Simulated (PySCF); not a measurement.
# H2NO (SMILES N[O]): levels of theory compared

Aim: a comparison of 6 runs (UHF/STO-3G, UHF/3-21G, UB3LYP/STO-3G, UCAM-B3LYP/6-31G, UB3LYP/6-31G*) of H2NO. 

The results are computed with PySCF 2.14.0.

### Step 1. Starting point

The species is H2NO (4 atoms), meant as a doublet with charge 0. SMILES: `N[O]`. The shape is that of a GFN2-xTB optimisation.

Bond lengths: N1–O2 1.277 Å, N1–H3 1.017 Å, N1–H4 1.017 Å. Angles: O2–N1–H3 118.4°, O2–N1–H4 118.4°, H3–N1–H4 119.4°.

### Step 2. Energy and forces at UHF/STO-3G (run 1)

Contents of calc.py:

```python
# N[O]
import pyscf.grad
from pyscf import gto

mol = gto.Mole()
mol.atom = [
    ('N', (-0.015110, 0.041110, -0.107550)),
    ('O', (0.804330, 0.357230, 0.819800)),
    ('H', (-0.968410, 0.390510, -0.050090)),
    ('H', (0.179190, -0.788850, -0.662160)),
]
mol.spin = 1
mol.basis = 'sto-3g'
mol.verbose = 4
mol.max_memory = 1860
mol.charge = 0
mol.build()

mf = mol.UHF()
mf.conv_tol = 1e-10
mf.kernel()
if not mf.converged:
    mf = mf.newton().run(mf.mo_coeff, mf.mo_occ)

e_tot = mf.e_tot
print('E(%s) = %.9f' % ('HF', e_tot))
grad = mf.Gradients().kernel()
dip = mf.dip_moment()
pop, q = mf.mulliken_pop()
```

Command:

```console
OMP_NUM_THREADS=1 python calc.py
```

What it wrote:

```text
PySCF version 2.14.0

[... 92 lines left out ...]
converged SCF energy = -128.674423829369  <S^2> = 0.75203001  2S+1 = 2.002029
[... 11 lines left out ...]
Dipole moment(X, Y, Z, Debye): -1.34697, -0.85868, -0.87105
[... 10 lines left out ...]
charge of  3H =      0.19301  (     0.39635      0.41064 )
```

It took 0.72 s on 1 thread of Intel Xeon Platinum 8488C (Sapphire Rapids), shared host; peak memory 0.12 GiB.

### Step 3. Energy and forces at UHF/3-21G (run 2)

Contents of job.py:

```python
import pyscf.grad
from pyscf import gto, scf

system = gto.Mole()
system.atom = '''
N     -0.028554     0.077687    -0.203240
O      1.519963     0.675067     1.549197
H     -1.830030     0.737957    -0.094656
H      0.338620    -1.490710    -1.251301
'''
system.spin = 1
system.verbose = 4
system.basis = '3-21g'
system.unit = 'bohr'
system.max_memory = 1860
system.build()

hf = scf.UHF(system)
hf.conv_tol = 1e-10
hf.kernel()
if not hf.converged:
    hf = hf.newton().run(hf.mo_coeff, hf.mo_occ)

etot = hf.e_tot
print('E = %.10f Eh' % etot)
grad = hf.Gradients().kernel()
dip = hf.dip_moment()
pop, q = hf.mulliken_pop()
```

Command:

```console
OMP_NUM_THREADS=1 python job.py
```

What it wrote:

```text
PySCF version 2.14.0

[... 96 lines left out ...]
converged SCF energy = -129.661823592979  <S^2> = 0.7560364  2S+1 = 2.0060273
[... 11 lines left out ...]
Dipole moment(X, Y, Z, Debye): -2.02793, -1.17279, -1.54258
[... 10 lines left out ...]
charge of  3H =      0.34495  (     0.31518      0.33987 )
```

Wall time 0.68 s (1 thread of Intel Xeon Platinum 8488C (Sapphire Rapids), shared host); peak memory 0.12 GiB.

Runs 3 to 5 aren't shown in full; the table further down has their settings and results.

### Step 4. Energy and forces at UB3LYP/6-31G(d) (Cartesian functions) (run 6)

Contents of run.py:

```python
# N[O]
from pyscf import gto, dft

molecule = gto.M(
    atom='N -0.015110 0.041110 -0.107550; O 0.804330 0.357230 0.819800; H -0.968410 0.390510 -0.050090; H 0.179190 -0.788850 -0.662160',
    max_memory=1860,
    spin=1,
    verbose=4,
    basis='6-31g*',
    cart=True,
)

myscf = dft.UKS(molecule, xc='b3lyp')
myscf.grids.level = 5
myscf.conv_tol = 1e-10
myscf.kernel()
if not myscf.converged:
    myscf = myscf.newton().run(myscf.mo_coeff, myscf.mo_occ)

energy = myscf.e_tot
print('Final energy', energy)
grad = myscf.nuc_grad_method().kernel()
myscf.analyze()
```

Command:

```console
OMP_NUM_THREADS=1 python run.py
```

What it wrote:

```text
PySCF version 2.14.0

[... 54 lines left out ...]
WARN: HOMO -0.204039131379415 >= LUMO -0.204039131379413
[... 60 lines left out ...]
Total Energy =                        -131.082691908021104
[... 2 lines left out ...]
Two-electron Energy =                   82.329633767207298
[... 5 lines left out ...]
MO #1   energy= -19.1614105911344  | -19.1444616774441  occ= 1 | 1
[... 3 lines left out ...]
MO #34  energy= 3.66746002219066   | 3.68692278202769   occ= 0 | 0
[... 56 lines left out ...]
Dipole moment(X, Y, Z, Debye): -2.11452, -1.11883, -1.80891
```

It took 6.3 s on 1 thread of Intel Xeon Platinum 8488C (Sapphire Rapids), shared host; peak memory 0.4 GiB.

### Step 5. The series

```
run                                level  integration grid  Cartesian functions  energy (Eh)  dipole moment (D)  HOMO energy (eV)  LUMO energy (eV)  wall time
  1                           UHF/STO-3G                 –                   no  -128.674424               1.82             -8.36             10.19     0.72 s
  2                            UHF/3-21G                 –                   no  -129.661824               2.80            -10.79              5.63     0.68 s
  3                        UB3LYP/STO-3G                 5                   no  -129.289576               2.09             -2.54              2.74      3.3 s
  4                     UCAM-B3LYP/6-31G                 5                   no  -130.993559               3.23             -7.80              0.25      5.7 s
  5  UB3LYP/6-31G* (spherical functions)                 5                   no  -131.079891               2.99             -5.82             -1.31      6.9 s
  6  UB3LYP/6-31G* (Cartesian functions)                 5                  yes  -131.082692               3.00             -5.84             -1.33      6.3 s
```

### Step 6. Outcome

```
                                 quantity          value
                      run 6: total energy  -131.08269 Eh
                     run 6: dipole moment         3.00 D
run 6: HOMO energy (highest over α and β)       -5.84 eV
 run 6: LUMO energy (lowest over α and β)       -1.33 eV
                              run 6: ⟨S²⟩          0.753
          run 6: largest force on an atom     0.346 eV/Å
```

The dipole moment (its size) runs from 1.82 D (UHF/STO-3G) to 3.23 D (UCAM-B3LYP/6-31G). The two ends differ in method and basis. Totals of different functionals can't be ranked against each other. In runs 1, 3 the basis is minimal, so the values are rough. All runs together took 24 s, the longest 6.9 s.
